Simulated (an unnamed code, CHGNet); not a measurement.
For chalcopyrite AgInS₂, the machine-learned potential CHGNet-r²SCAN (trained on r²SCAN data) gives:

```
Quantity               Result
-------------------  --------
lattice parameter a   5.915 Å
c axis length        11.284 Å
```

Problem. What does r²SCAN in the unnamed code (PAW) give for the same quantities?

Solution. 
- lattice constant a: 5.896 Å (shrinks by 0.3 %)
- lattice parameter c: 11.338 Å (rises by 0.5 %)

Changes are worked out from the printed values.

Unless a cell is named, each level is at its own relaxed cell (CHGNet-r²SCAN 24.67, r²SCAN 24.64 Å³/atom).

Caveats: the relaxation could not lower the start's symmetry, so the cell can be a saddle point above a distorted one (CHGNet-r²SCAN). The unnamed code's density-functional and Hartree–Fock values are scalar-relativistic unless marked +SOC, with PAW data made under PBE.

The unnamed code is a first-principles code.
